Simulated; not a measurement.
Program: an electronic-structure code.

Input:

```yaml
crystal:
  periodic: [false, false, false]
  atoms:
    - { symbol: O, position_ang: [-0.58253, -1.019038, 0.760018] }
    - { symbol: C, position_ang: [0.269085, 0.185836, 0.39173] }
    - { symbol: F, position_ang: [-0.365412, 1.054787, -0.563491] }
    - { symbol: H, position_ang: [-0.634891, -1.436633, -0.176933] }
    - { symbol: H, position_ang: [1.334892, -0.098351, 0.166326] }
    - { symbol: H, position_ang: [0.31888, 0.873475, 1.244548] }
basis:
  gaussian: { orbitals: STO-3G }
hamiltonian:
  xc: revpbe
md:
  timestep: 1.0
  n_steps: 25
  ensemble: nve
  temperature: 1000.0
  initial_velocities: maxwell_boltzmann
  seed: 49747
  friction: 0.01
  masses: [{ species: H, mass: 3.016 }]
scf:
  lower_state_search: "off"
```

Launched with:

```bash
$ dft run input.yaml --threads 1 --pin off --max-ram 2048MiB --backend cpu --events-out ev --progress --plain --runs-dir out
```

Task: Does this input run?

Result: The program refused the input.

```
Error: invalid value for `md.friction`: only applies to ensemble: nvt_langevin or npt_langevin — drop it or switch ensemble
```

The revPBE/STO-3G dynamics run behind this (6 atoms in its input) lasted 0.03 s of wall time on one thread of Arm Neoverse V2. The host was shared with other jobs. The program was a development build.
